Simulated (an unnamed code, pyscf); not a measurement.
BH₃ + H₂C=O → BH₃ + :HC–OH [singlet], a concerted two-bond exchange on the singlet surface: B–H, C–H broken, B–H, H–O formed. Optimised with ωB97X-D3(BJ)/def2-SVP in PySCF. Wave-function energies: unnamed code, frozen core, RHF or UHF references. In kJ/mol, from the separated reactants.

```
level                   barrier  reaction energy
----------------------  -------  ---------------
ωB97X-D3(BJ)/def2-TZVP   316.30          +217.42
B3LYP-D3(BJ)/def2-TZVP   293.79          +222.79
CCSD(T)/cc-pV(D+d)Z      309.24          +218.50
CCSDT(Q)/cc-pV(D+d)Z     305.09          +218.48
CCSD(T)/cc-pV(T+d)Z      309.46          +215.65
CCSD(T)/cc-pV(Q+d)Z      309.81          +216.16
```

In cc-pV(D+d)Z, going from CCSD(T) to CCSDT(Q) shifts the barrier by -4.15 and the reaction energy by -0.02 kJ/mol. With HF in the quadruple-zeta basis and the correlation energy extrapolated as X⁻³ from X = 3, 4, CCSD(T) gives 309.48 and +216.35; adding the double-zeta shift gives ΔE‡ = 305.33 and ΔE = +216.32 kJ/mol, without core correlation, relativity or geometry relaxation at these levels. The reactants may also form a dative adduct at BH₃; it and routes through it were not searched. The products may also form a dative adduct at BH₃; it and routes through it were not searched. This is the saddle that the search found; another between the same sides may lie lower. The largest closed-shell T1 diagnostic is 0.031, which may signal static correlation.
